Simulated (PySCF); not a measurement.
PySCF input (M06-2X/def2-TZVPD):

```python
from pyscf import gto, scf, dft

mol = gto.M(
    atom='''
    C    -0.01202512    0.01427588   -0.50049704
    N     0.01768870   -0.02099952    0.73622056
    H     0.86542630    0.31503146   -1.08858367
    H    -0.91709646   -0.25369010   -1.06197802
    ''',
    basis='def2-tzvpd',
    charge=1,
    spin=0,
    verbose=4,
)

mf = dft.RKS(mol, xc='m062x').density_fit(auxbasis='def2-universal-jkfit')
mf.grids.level = 4
mf.conv_tol = 1e-9
mf.max_cycle = 100
mf.max_memory = 1500
mf.kernel()
if not mf.converged:
    mf = mf.newton()
    mf.kernel(mf.make_rdm1())
mf.analyze()
```

End of the output:

```
Extra cycle  E= -93.5797868410611  delta_E= -8.53e-14  |g|= 6.85e-07  |ddm|= 1.26e-06
converged SCF energy = -93.5797868410611
**** SCF Summaries ****
Total Energy =                         -93.579786841061150
Nuclear Repulsion Energy =              27.655162870741318
One-electron Energy =                 -175.416377245441197
Two-electron Energy =                   54.181427533638725
Two-electron Coulomb Energy =           66.736887792910053
DFT Exchange-Correlation Energy =      -12.555460259271326
HOMO-LUMO gap [eV] =                     8.705308341302224
**** MO energy ****
MO #1   energy= -15.2218734070243  occ= 2
MO #2   energy= -10.9389964016501  occ= 2
MO #3   energy= -1.38826762730562  occ= 2
MO #4   energy= -1.01657409058178  occ= 2
MO #5   energy= -0.88264245909167  occ= 2
MO #6   energy= -0.815055456313502 occ= 2
MO #7   energy= -0.770299076737921 occ= 2
MO #8   energy= -0.450384893208131 occ= 0
MO #9   energy= -0.300031574600112 occ= 0
MO #10  energy= -0.173554859140886 occ= 0
MO #11  energy= -0.123289505411729 occ= 0
MO #12  energy= -0.114770671440557 occ= 0
MO #13  energy= -0.0885358599678441 occ= 0
MO #14  energy= -0.0509339915735887 occ= 0
MO #15  energy= -0.0372395686096199 occ= 0
MO #16  energy= -0.0341132142233277 occ= 0
MO #17  energy= -0.0188030341537517 occ= 0
MO #18  energy= 0.0163148814892211 occ= 0
MO #19  energy= 0.040952891197304  occ= 0
MO #20  energy= 0.0611968148746084 occ= 0
MO #21  energy= 0.0777264224909585 occ= 0
MO #22  energy= 0.105011358351261  occ= 0
MO #23  energy= 0.108195968512069  occ= 0
MO #24  energy= 0.11214334689686   occ= 0
MO #25  energy= 0.143148681285598  occ= 0
MO #26  energy= 0.160608544943413  occ= 0
MO #27  energy= 0.189677955358304  occ= 0
MO #28  energy= 0.216324310704916  occ= 0
MO #29  energy= 0.219425664579979  occ= 0
MO #30  energy= 0.234252204092738  occ= 0
MO #31  energy= 0.266430971915035  occ= 0
MO #32  energy= 0.299434413014498  occ= 0
MO #33  energy= 0.314364251143975  occ= 0
MO #34  energy= 0.410873762020528  occ= 0
MO #35  energy= 0.425802343984626  occ= 0
MO #36  energy= 0.446907942957442  occ= 0
MO #37  energy= 0.451933865039039  occ= 0
MO #38  energy= 0.458836599781055  occ= 0
MO #39  energy= 0.476655214688898  occ= 0
MO #40  energy= 0.501757710687058  occ= 0
MO #41  energy= 0.580633217540264  occ= 0
MO #42  energy= 0.658872486078209  occ= 0
MO #43  energy= 0.716808136818884  occ= 0
MO #44  energy= 0.774161520708667  occ= 0
MO #45  energy= 0.877612491650137  occ= 0
MO #46  energy= 1.06265772927639   occ= 0
MO #47  energy= 1.09916622060311   occ= 0
MO #48  energy= 1.18477690750861   occ= 0
MO #49  energy= 1.20410263936202   occ= 0
MO #50  energy= 1.29674733189286   occ= 0
MO #51  energy= 1.33991975833694   occ= 0
MO #52  energy= 1.47276344424961   occ= 0
MO #53  energy= 1.47299866907625   occ= 0
MO #54  energy= 1.58731930113272   occ= 0
MO #55  energy= 1.64606049544434   occ= 0
MO #56  energy= 1.68033560386026   occ= 0
MO #57  energy= 1.75946931991502   occ= 0
MO #58  energy= 1.87984737446953   occ= 0
MO #59  energy= 2.06164740782905   occ= 0
MO #60  energy= 2.06783569278849   occ= 0
MO #61  energy= 2.09396623047279   occ= 0
MO #62  energy= 2.13405385167542   occ= 0
MO #63  energy= 2.20701705791161   occ= 0
MO #64  energy= 2.37588887478458   occ= 0
MO #65  energy= 2.46615127836394   occ= 0
MO #66  energy= 2.61185935026263   occ= 0
MO #67  energy= 2.69083689303345   occ= 0
MO #68  energy= 2.69659325229097   occ= 0
MO #69  energy= 2.72303559785994   occ= 0
MO #70  energy= 2.80511455418022   occ= 0
MO #71  energy= 2.88191097003396   occ= 0
MO #72  energy= 2.92560449960784   occ= 0
MO #73  energy= 2.97643466298215   occ= 0
MO #74  energy= 3.09694227142762   occ= 0
MO #75  energy= 3.27780279013369   occ= 0
MO #76  energy= 3.46295156937492   occ= 0
MO #77  energy= 3.52383116623908   occ= 0
MO #78  energy= 3.59150269339029   occ= 0
MO #79  energy= 3.81449111516905   occ= 0
MO #80  energy= 3.85817728271947   occ= 0
MO #81  energy= 4.03798766335217   occ= 0
MO #82  energy= 4.34227483422158   occ= 0
MO #83  energy= 4.36009186062116   occ= 0
MO #84  energy= 4.43570044872575   occ= 0
MO #85  energy= 4.46404861686986   occ= 0
MO #86  energy= 4.66067026844629   occ= 0
MO #87  energy= 4.90599366143138   occ= 0
MO #88  energy= 4.93642450537228   occ= 0
MO #89  energy= 4.94847579647016   occ= 0
MO #90  energy= 5.19718493849955   occ= 0
MO #91  energy= 22.3175756495149   occ= 0
MO #92  energy= 31.7586380422406   occ= 0
 ** Mulliken pop on meta-lowdin orthogonal AOs  **
 ** Mulliken pop  **
pop of  0 C 1s            1.99995
pop of  0 C 2s            1.03116
pop of  0 C 3s            0.00794
pop of  0 C 4s            0.00137
pop of  0 C 5s            0.00016
pop of  0 C 6s            0.00009
pop of  0 C 2px           1.11550
pop of  0 C 2py           0.80922
pop of  0 C 2pz           0.97711
pop of  0 C 3px           0.00591
pop of  0 C 3py           0.00217
pop of  0 C 3pz           0.01355
pop of  0 C 4px           0.00195
pop of  0 C 4py           0.00045
pop of  0 C 4pz           0.00103
pop of  0 C 3dxy          0.00100
pop of  0 C 3dyz          0.00294
pop of  0 C 3dz^2         0.00352
pop of  0 C 3dxz          0.00061
pop of  0 C 3dx2-y2       0.00198
pop of  0 C 4dxy          0.00002
pop of  0 C 4dyz          0.00023
pop of  0 C 4dz^2         0.00007
pop of  0 C 4dxz          0.00004
pop of  0 C 4dx2-y2       0.00004
pop of  0 C 5dxy          0.00011
pop of  0 C 5dyz          0.00035
pop of  0 C 5dz^2         0.00013
pop of  0 C 5dxz          0.00005
pop of  0 C 5dx2-y2       0.00022
pop of  0 C 4f-3          0.00047
pop of  0 C 4f-2          0.00035
pop of  0 C 4f-1          0.00043
pop of  0 C 4f+0          0.00154
pop of  0 C 4f+1          0.00069
pop of  0 C 4f+2          0.00069
pop of  0 C 4f+3          0.00031
pop of  1 N 1s            1.99996
pop of  1 N 2s            1.66215
pop of  1 N 3s            0.00851
pop of  1 N 4s            0.00024
pop of  1 N 5s            0.00080
pop of  1 N 6s            0.00035
pop of  1 N 2px           0.36663
pop of  1 N 2py           1.12553
pop of  1 N 2pz           1.45228
pop of  1 N 3px           0.00411
pop of  1 N 3py           0.00138
pop of  1 N 3pz           0.00309
pop of  1 N 4px           0.00022
pop of  1 N 4py           0.00017
pop of  1 N 4pz           0.00029
pop of  1 N 3dxy          0.00004
pop of  1 N 3dyz          0.00501
pop of  1 N 3dz^2         0.01210
pop of  1 N 3dxz          0.00137
pop of  1 N 3dx2-y2       0.00007
pop of  1 N 4dxy          0.00000
pop of  1 N 4dyz          0.00003
pop of  1 N 4dz^2         0.00108
pop of  1 N 4dxz          0.00013
pop of  1 N 4dx2-y2       0.00001
pop of  1 N 5dxy          0.00000
pop of  1 N 5dyz          0.00021
pop of  1 N 5dz^2         0.00021
pop of  1 N 5dxz          0.00016
pop of  1 N 5dx2-y2       0.00001
pop of  1 N 4f-3          0.00001
pop of  1 N 4f-2          0.00001
pop of  1 N 4f-1          0.00018
pop of  1 N 4f+0          0.00078
pop of  1 N 4f+1          0.00003
pop of  1 N 4f+2          0.00002
pop of  1 N 4f+3          0.00002
pop of  2 H 1s            0.66284
pop of  2 H 2s            0.00997
pop of  2 H 3s            0.00497
pop of  2 H 2px           0.00105
pop of  2 H 2py           0.00018
pop of  2 H 2pz           0.00202
pop of  2 H 3px           0.00100
pop of  2 H 3py           0.00044
pop of  2 H 3pz           0.00226
pop of  3 H 1s            0.66283
pop of  3 H 2s            0.00997
pop of  3 H 3s            0.00497
pop of  3 H 2px           0.00110
pop of  3 H 2py           0.00016
pop of  3 H 2pz           0.00199
pop of  3 H 3px           0.00096
pop of  3 H 3py           0.00046
pop of  3 H 3pz           0.00229
 ** Mulliken atomic charges  **
charge of    0C =      0.01664
charge of    1N =      0.35281
charge of    2H =      0.31527
charge of    3H =      0.31528

WARN: System has nonzero charge 1; the dipole moment is origin-dependent.
Location of origin: [0. 0. 0.]

Dipole moment(X, Y, Z, Debye): -0.06743,  0.08003, -2.80569
```

This state (charge 1, singlet) is run at the relaxed geometry of the species with charge 0 and multiplicity 2.
